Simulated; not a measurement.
# Nudged elastic band run: C2H4NO, charge -1

The input (input.yaml):

```yaml
crystal:
  periodic: [false, false, false]
  atoms:
    - { symbol: C, position_ang: [-0.037509, 0.925314, -0.237054] }
    - { symbol: C, position_ang: [0.389737, -0.476873, 0.196615] }
    - { symbol: "N", position_ang: [1.477887, -0.934853, 0.529295] }
    - { symbol: O, position_ang: [-0.88034, -1.262107, 0.135717] }
    - { symbol: H, position_ang: [-0.480009, 0.922356, -1.25245] }
    - { symbol: H, position_ang: [-0.815806, 1.341035, 0.432492] }
    - { symbol: H, position_ang: [0.838644, 1.589653, -0.227389] }
    - { symbol: H, position_ang: [-0.492604, -2.104525, 0.422773] }
total_charge: -1
basis:
  gaussian: { orbitals: cc-pVDZ }
hamiltonian:
  xc: pbe0
  dispersion: d4
neb:
  order_check: false
  images: 7
  f_tol: 0.05
  max_iterations: 60
  final_atoms:
    - { symbol: C, position_ang: [-0.0484325, 0.7558015, -0.19721391] }
    - { symbol: C, position_ang: [0.64236689, -0.5440123, 0.26366646] }
    - { symbol: "N", position_ang: [1.80641574, -0.76059435, 0.55094884] }
    - { symbol: O, position_ang: [-0.45855287, -1.59572827, 0.30340652] }
    - { symbol: H, position_ang: [-0.51820285, 0.65997149, -1.19945041] }
    - { symbol: H, position_ang: [-0.85695221, 1.0797748, 0.49249012] }
    - { symbol: H, position_ang: [0.70604263, 1.55432741, -0.24423836] }
    - { symbol: H, position_ang: [-1.27268482, -1.14954028, 0.03038974] }
  initial_path:
    images:
      - { positions_ang: [[-0.037509, 0.925314, -0.237054], [0.389737, -0.476873, 0.196615], [1.477887, -0.934853, 0.529295], [-0.88034, -1.262107, 0.135717], [-0.480009, 0.922356, -1.25245], [-0.815806, 1.341035, 0.432492], [0.838644, 1.589653, -0.227389], [-0.492604, -2.104525, 0.422773]] }
      - { positions_ang: [[-0.03752782, 0.9077164, -0.23084404], [0.44255904, -0.48190826, 0.17126313], [1.52732598, -0.91945185, 0.50914088], [-0.81276773, -1.31937138, 0.06030798], [-0.47785401, 0.90282477, -1.24249047], [-0.8202728, 1.2712806, 0.45059004], [0.80825247, 1.60252233, -0.20802146], [-0.62971514, -1.96361261, 0.49005294]] }
      - { positions_ang: [[-0.03754663, 0.8901188, -0.22463409], [0.49538108, -0.48694353, 0.14591127], [1.57676497, -0.90405069, 0.48898676], [-0.74519546, -1.37663575, -0.01510103], [-0.47569902, 0.88329353, -1.23253094], [-0.82473959, 1.20152619, 0.46868808], [0.77786093, 1.61539166, -0.18865392], [-0.76682628, -1.82270021, 0.55733287]] }
      - { positions_ang: [[-0.03756545, 0.8725212, -0.21842413], [0.54820312, -0.49197879, 0.1205594], [1.62620395, -0.88864954, 0.46883264], [-0.67762319, -1.43390013, -0.09051005], [-0.47354403, 0.8637623, -1.22257141], [-0.82920639, 1.13177179, 0.48678612], [0.7474694, 1.62826099, -0.16928638], [-0.90393742, -1.68178782, 0.62461281]] }
      - { positions_ang: [[-0.03758427, 0.8549236, -0.21221417], [0.60102517, -0.49701405, 0.09520754], [1.67564294, -0.87324839, 0.44867851], [-0.61005092, -1.4911645, -0.16591906], [-0.47138904, 0.84423106, -1.21261189], [-0.83367319, 1.06201739, 0.50488416], [0.71707787, 1.64113031, -0.14991884], [-1.04104856, -1.54087543, 0.69189275]] }
      - { positions_ang: [[-0.04029633, 0.83014308, -0.20846411], [0.6113606, -0.50876362, 0.13732227], [1.70833614, -0.84508488, 0.47424609], [-0.5721764, -1.51730544, -0.04858767], [-0.4830925, 0.79816617, -1.20932152], [-0.83949294, 1.06645674, 0.50178565], [0.71431906, 1.61942959, -0.17349872], [-1.09895763, -1.44304164, 0.526517]] }
      - { positions_ang: [[-0.04300838, 0.80536255, -0.20471404], [0.62169603, -0.52051318, 0.179437], [1.74102934, -0.81692137, 0.49981368], [-0.53430189, -1.54344639, 0.06874373], [-0.49479595, 0.75210128, -1.20603115], [-0.8453127, 1.0708961, 0.49868714], [0.71156025, 1.59772886, -0.1970786], [-1.15686669, -1.34520786, 0.36114124]] }
      - { positions_ang: [[-0.04572044, 0.78058202, -0.20096397], [0.63203146, -0.53226274, 0.22155173], [1.77372254, -0.78875786, 0.52538126], [-0.49642738, -1.56958733, 0.18607512], [-0.5064994, 0.70603639, -1.20274078], [-0.85113246, 1.07533545, 0.49558863], [0.70880144, 1.57602813, -0.22065848], [-1.21477576, -1.24737407, 0.19576549]] }
      - { positions_ang: [[-0.0484325, 0.7558015, -0.19721391], [0.64236689, -0.5440123, 0.26366646], [1.80641574, -0.76059435, 0.55094884], [-0.45855287, -1.59572827, 0.30340652], [-0.51820285, 0.65997149, -1.19945041], [-0.85695221, 1.0797748, 0.49249012], [0.70604263, 1.55432741, -0.24423836], [-1.27268482, -1.14954028, 0.03038974]] }
```

Run as:

```bash
$ dft run input.yaml --threads 1 --pin off --max-ram 2048MiB --backend cpu --events-out ev --progress --plain --runs-dir out
```

Output, in part (warnings, iteration lines, the closing report on the highest movable image, with atoms numbered from 0):

```
NEB end point (image 0): max|allowed force component| = 1.386e-3 eV/Å (the criterion of neb.relax_end_points is 1.000e-2)
NEB end point (image 8): max|allowed force component| = 4.188e-3 eV/Å (the criterion of neb.relax_end_points is 1.000e-2)
NEB iter   1: max|band force component| = 2.891e1 eV/Å  barrier→ = 3.5640 eV  barrier← = 3.1861 eV  Δτ_max = 0.1847 Å  (226 SCF iters)
NEB iter   2: max|band force component| = 9.061e-1 eV/Å  barrier→ = 0.4587 eV  barrier← = 0.0808 eV  Δτ_max = 0.0880 Å  (209 SCF iters)
NEB iter   3: max|band force component| = 6.989e-1 eV/Å  barrier→ = 0.4449 eV  barrier← = 0.0669 eV  Δτ_max = 0.0782 Å  (191 SCF iters)
NEB iter   4: max|band force component| = 4.985e-1 eV/Å  barrier→ = 0.4361 eV  barrier← = 0.0582 eV  CI = image 5  Δτ_max = 0.0375 Å  (186 SCF iters)
NEB iter   5: max|band force component| = 1.099e-1 eV/Å  barrier→ = 0.4348 eV  barrier← = 0.0569 eV  CI = image 5  Δτ_max = 0.0100 Å  (182 SCF iters)
NEB iter   6: max|band force component| = 7.041e-2 eV/Å  barrier→ = 0.4348 eV  barrier← = 0.0568 eV  CI = image 5  Δτ_max = 0.0044 Å  (174 SCF iters)
NEB iter   7: max|band force component| = 4.329e-2 eV/Å  barrier→ = 0.4347 eV  barrier← = 0.0568 eV  CI = image 5  Δτ_max = 0.0000 Å  (352 SCF iters)
Total energy: -5668.47979676 eV, -208.3127902972 hartree
Atom 0 at    -0.034706     0.813487    -0.210020 Å, force    -0.002949     0.007053    -0.000087 eV/Å
Atom 1 at     0.613707    -0.531252     0.123569 Å, force    -0.005141    -0.008663     0.003671 eV/Å
Atom 2 at     1.742350    -0.827157     0.465268 Å, force     0.004007     0.000449    -0.002851 eV/Å
Atom 3 at    -0.557916    -1.549872    -0.128838 Å, force    -0.004118     0.002356     0.010491 eV/Å
Atom 4 at    -0.468082     0.816344    -1.227712 Å, force     0.001501     0.000200    -0.001217 eV/Å
Atom 5 at    -0.875913     1.055521     0.473092 Å, force    -0.000743    -0.000587    -0.001239 eV/Å
Atom 6 at     0.714251     1.618286    -0.128673 Å, force     0.000574    -0.000031     0.000774 eV/Å
Atom 7 at    -1.133692    -1.395358     0.633312 Å, force     0.006869    -0.000777    -0.009542 eV/Å
Dipole moment:    -0.804833     0.507956    -0.028484 e Å
```

It converged. A vibrational analysis at the climbing image gives one clearly imaginary mode, 304i cm⁻¹: a first-order saddle point. Limits of this set-up: an anion without diffuse functions, the dipole of an ion depends on the origin.

Final band (atoms are numbered from 1 in the order of the input):

```tsv
image	path coordinate (Å)	energy (kcal/mol)	dihedral N3–C2–O4–H8 (°)
0	0.00	0.0	0
1	0.27	1.3	16
2	0.55	4.4	37
3	0.82	7.5	60
4	1.09	9.4	84
5	1.37	10.0	108
6	1.66	9.6	134
7	1.96	8.9	160
8	2.26	8.7	180
```

Run time: 110 s on 1 CPU thread of a shared host.
